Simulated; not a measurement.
in.yaml

```yaml
crystal:
  periodic: [false, false, false]
  atoms:
    - {symbol: Al, position_ang: [-0.005406, 0.169468, 2.323261]}
    - {symbol: Ga, position_ang: [-0.008379, -0.233660, -0.362359]}
    - {symbol: F, position_ang: [0.042407, 0.544360, -2.024659]}
    - {symbol: H, position_ang: [-0.075027, 1.366183, 1.036671]}
basis:
  gaussian: {orbitals: "6-31G*"}
correlation: {active_space: {ras: {orbitals: [7, 0, 44], electrons: 15, max_holes: 2, max_particles: 2}, fixed_orbitals: true}}
output: {forces: true}
```

```sh
$ dft run in.yaml --threads 1 --pin off --events-out ev --progress --plain --max-ram 2393MiB
```

(1) One thing in this input was set wrong on purpose, beside settings that are merely unusual. What is the gravest fault, and what does the program do?

Answers

(1) Electron count of the space is wrong. How the run ends: stopped by an error.
```
633 factors; integrals over basis functions are off by at most 7.7e-4 eV
mean field evaluation 1: about -61628.3282 eV, gradient 3.3e1 eV
mean field evaluation 2: about -61628.3512 eV, gradient 3.3e1 eV
mean field evaluation 4: about -61630.8029 eV, gradient 2.1e0 eV
mean field evaluation 8: about -61630.8399 eV, gradient 4.0e-1 eV
mean field evaluation 16: about -61611.8907 eV, gradient 1.3e1 eV
mean field -61630.84115841 eV, -2264.8916376870 hartree, gradient 1.6e-6 eV, S^2 0.000000; 1 other end points of the search recorded, 0 dependent functions left out
reference -61630.84115841 eV, -2264.8916376870 hartree; 27, 27 occupied and 44, 44 virtual orbitals, 633 factors
Error: 15 electrons in 51 orbitals form no window around the highest filled level of the reference
```

Timing: the calculation behind this (4 atoms in its input) lasted 0.99 s of wall time on one thread of Arm Neoverse V1. The host was shared, and the program was a development build.
